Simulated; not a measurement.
The cluster C6H4, relaxed as a singlet with RKS B3LYP-D4/def2-SVP, starting from the GFN2-xTB geometry. Force threshold 0.02 eV/Å.

The structure comes from a short search, and lower isomers may exist.

Start:

```csv
atom,x (Å),y (Å),z (Å)
C1,-1.034,-0.606,-0.346
C2,-0.582,0.509,-0.988
C3,0.254,-0.774,0.943
C4,0.590,1.041,-0.453
C5,-0.845,-1.496,0.649
C6,1.041,0.297,0.636
H7,1.085,1.925,-0.834
H8,-1.340,-2.361,1.029
H9,-1.098,0.932,-1.834
H10,1.929,0.534,1.196
```

```csv
step,energy (eV),largest force component (eV/Å),SCF passes
1,-6278.6914,0.980,15
2,-6278.7392,0.278,22
3,-6278.7463,0.303,22
4,-6278.7590,0.384,20
5,-6278.7971,0.612,19
6,-6278.8186,0.191,20
7,-6278.8228,0.057,21
8,-6278.8229,0.023,15
9 (rejected),-6278.8228,0.069,15
10,-6278.8229,0.009,14
```

Force components are those of the run's own axes.

End:

```xyz
10

C    -0.927   -0.589   -0.266
C    -0.586    0.530   -1.009
C     0.179   -0.734    0.841
C     0.605    1.068   -0.464
C    -0.882   -1.558    0.677
C     1.063    0.314    0.642
H     1.109    1.960   -0.852
H    -1.386   -2.450    1.065
H    -1.132    0.932   -1.863
H     1.957    0.527    1.228
```

By distances, no bond broke or formed. The bond that changes most is C1–C3, from 1.83 to 1.57 Å (atoms count from 1).

No frequencies were taken in this run, so the end may be a saddle point.

Run time 17 s (4 threads of Arm Neoverse N1 on a shared host).
